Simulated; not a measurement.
Input file:

```yaml
crystal:
  periodic: [false, false, false]
  atoms:
    - {symbol: Ga, position_ang: [0.000000, 0.023829, 0.018810]}
    - {symbol: H, position_ang: [0.000000, -2.048762, 0.018810]}
    - {symbol: H, position_ang: [0.000000, 0.254483, -2.865983]}
    - {symbol: H, position_ang: [0.000000, 0.145934, 1.545980]}
basis:
  gaussian: {orbitals: def2-mTZVP}
total_charge: 1
magnetization: {spin_polarized: false, initial_magnetization: 1}
correlation: {method: fic_mrcisd_q, electrons: outside_noble_gas, active_space: {window: {electrons: 3, orbitals: 3}, states: [{multiplicity: 2, irrep: Sigma, weights: [1]}]}}
scf: {lower_state_search: off}
```

```sh
$ dft run in.yaml --threads 1 --pin off --events-out ev --progress --plain --max-ram 2393MiB
```

(1) What does the program do with this input?

## Answers

(1) Stopped by an error. The input was made wrong on purpose (irrep not in the group), so the run isn't a sound calculation of what was asked.
```
these checks for a lower state are left out or cut short: stability, starts, cluster_reference, orbital_swaps, neighbouring_geometries, increment
the irreps are read with x along [0.000, 1.000, 0.000], y along [0.000, 0.000, 1.000] and z along [1.000, 0.000, 0.000] of the geometry given
723 factors; integrals over basis functions are off by at most 2.6e-7 eV
mean field evaluation 1: about -52366.2068 eV, gradient 1.0e1 eV
mean field evaluation 2: about -52366.2075 eV, gradient 1.0e1 eV
mean field evaluation 4: about -52367.6270 eV, gradient 3.5e0 eV
mean field evaluation 8: about -52368.2610 eV, gradient 1.8e-1 eV
mean field -52368.26174702 eV, -1924.4981227203 hartree, gradient 2.3e-6 eV, S^2 0.750000; 0 other end points of the search recorded, 0 dependent functions left out
reference -52368.26174702 eV, -1924.4981227203 hartree; 17, 16 occupied and 28, 29 virtual orbitals, 723 factors
Error: the irrep Sigma is not accepted for these orbitals, which take A', A'', or 1 to 2
```

The calculation behind this (4 atoms in its input) lasted 0.45 s of wall time on one thread of Arm Neoverse V1. The host was shared, so the time is rough. The program was a development build.
